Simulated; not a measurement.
# Rock-salt SrO: surface energy of the (100) face (lowest termination tried) by level of theory

No measured value is used here.

| level (code) | value (J/m²) |
|---|---|
| PBE | 0.51 |
| PBEsol | 0.57 |
| r²SCAN | 0.62 |

Computed faces are unreconstructed. Each level is taken at its own relaxed cell. The program's density-functional and Hartree–Fock values are scalar-relativistic unless marked +SOC, with PAW data made under PBE.

The program is a quantum-chemistry and plane-wave code.
